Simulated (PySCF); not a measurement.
# AlCl (aluminium monochloride): levels of theory compared

Aim: a comparison of 6 runs (HF/STO-3G, HF/3-21G, B3LYP/6-31G*, wB97M-V/aug-cc-pVTZ, wB97X/aug-cc-pVTZ, SCS-MP2/aug-cc-pVTZ) of AlCl (aluminium monochloride). 

Program for the calculation: PySCF 2.14.0.

1 further run of the same task is left out (set aside as unsound or not needed). Runs told in other sessions of the task aren't counted.

**1. The structure to begin with**

The species is AlCl (2 atoms), meant as a singlet with charge 0. SMILES: `[Al][Cl]`. The bond length is the measured one.

Bond lengths: Al1–Cl2 2.130 Å.

**2. A single-point energy at HF/STO-3G (run 1)**

calc.py

```python
from pyscf import gto, scf

molecule = gto.Mole()
molecule.atom = '''
Al     0.000000     0.000000     0.000000
Cl     0.000000     0.000000     2.130113
'''
molecule.basis = 'sto-3g'
molecule.verbose = 4
molecule.max_memory = 1860
molecule.build()

mf = scf.RHF(molecule)
mf.conv_tol = 1e-10
mf.kernel()
if not mf.converged:
    mf = mf.newton().run(mf.mo_coeff, mf.mo_occ)

e_tot = mf.e_tot
print('E = %.10f Eh' % e_tot)
```

On the command line:

```
OMP_NUM_THREADS=1 python calc.py
```

The log of the run:

```text
PySCF version 2.14.0

[... 50 lines left out ...]
converged SCF energy = -693.656608096976
E = -693.6566080970 Eh
```

Run time: 0.5 s. Hardware: 1 thread of Arm Neoverse V2, shared host; peak memory 0.099 GiB.

**3. The energy at HF/3-21G (run 2)**

job.py

```python
# aluminium monochloride
from pyscf import gto, scf

mol = gto.M(
    atom='Al 0.000000 0.000000 0.000000; Cl 0.000000 0.000000 2.130113',
    verbose=4,
    basis='3-21g',
    spin=0,
    max_memory=1860,
)

mf = scf.RHF(mol)
mf.conv_tol = 1e-10
mf.kernel()
if not mf.converged:
    mf = mf.newton().run(mf.mo_coeff, mf.mo_occ)

energy = mf.e_tot
print(f'total energy: {energy:.8f} hartree')
```

On the command line:

```
OMP_NUM_THREADS=1 python job.py
```

The log of the run:

```text
PySCF version 2.14.0

[... 52 lines left out ...]
converged SCF energy = -697.953755870927
total energy: -697.95375587 hartree
```

It took 0.5 s on 1 thread of Arm Neoverse V2, shared host; peak memory 0.1 GiB.

Runs 3 to 5 aren't shown in full; the table further down has their settings and results.

**4. A single-point energy at SCS-MP2/aug-cc-pVTZ (run 6)**

run.py

```python
# aluminium monochloride
from pyscf import gto, scf, mp

mol = gto.Mole()
mol.atom = '''
Al     0.000000     0.000000     0.000000
Cl     0.000000     0.000000     2.130113
'''
mol.verbose = 3
mol.spin = 0
mol.charge = 0
mol.max_memory = 1860
mol.basis = 'aug-cc-pvtz'
mol.build()

hf = scf.RHF(mol)
hf.conv_tol = 1e-10
hf.kernel()
if not hf.converged:
    hf = hf.newton().run(hf.mo_coeff, hf.mo_occ)

pt = mp.MP2(hf, frozen=10).run()
energy = hf.e_tot + 1.2 * pt.e_corr_os + pt.e_corr_ss / 3
print('E = %.10f Eh' % energy)
```

On the command line:

```
OMP_NUM_THREADS=1 python run.py
```

The log of the run:

```text
converged SCF energy = -701.511130148474
E(RMP2) = -701.757306426237  E_corr = -0.246176277762883
E(SCS-RMP2) = -701.75715884829  E_corr = -0.246028699816384
E = -701.7571588483 Eh
```

Run time: 2.1 s. Hardware: 1 thread of Arm Neoverse V2, shared host; peak memory 0.23 GiB.

**5. The series**

```
run                               level  integration grid  nlc grid  energy (Eh)  dipole moment (D) of the reference  HOMO energy (eV)  LUMO energy (eV)  wall time
  1                           HF/STO-3G                 –         –  -693.656608                                4.30             -5.93              8.67      0.5 s
  2                            HF/3-21G                 –         –  -697.953756                                2.57             -9.18              0.76      0.5 s
  3  B3LYP/6-31G* (spherical functions)                 5         –  -702.682048                                1.57             -6.83             -1.79      2.2 s
  4                 wB97M-V/aug-cc-pVTZ                 5         1  -702.683103                                1.74             -8.95             -0.12       27 s
  5                   wB97X/aug-cc-pVTZ                 5         –  -702.700097                                1.53             -9.14              0.11       14 s
  6                 SCS-MP2/aug-cc-pVTZ                 –         –  -701.757159                                1.48             -8.98              0.47      2.1 s
```

**6. What came out**

```
                                           quantity          value
                                run 6: total energy  -701.75716 Eh
        run 6: dipole moment (Hartree–Fock density)         1.48 D
         run 6: HOMO energy (Hartree–Fock orbitals)       -8.98 eV
         run 6: LUMO energy (Hartree–Fock orbitals)        0.47 eV
       run 6: HOMO–LUMO gap (Hartree–Fock orbitals)        9.46 eV
run 6: correlation energy (10 core orbitals frozen)     -246.0 mEh
```

What this shows: Over runs 1, 2, 3, 4, 5 the dipole moment (its size) runs from 1.53 D (wB97X/aug-cc-pVTZ) to 4.30 D (HF/STO-3G). The two ends differ in method and basis. Over runs 1, 2, 3, 4, 5 the HOMO–LUMO gap runs from 5.04 eV (B3LYP/6-31G*) to 14.61 eV (HF/STO-3G). Totals of different functionals can't be ranked against each other. In run 1 the basis is minimal, so the values are rough. All runs together took 46 s, the longest 27 s.
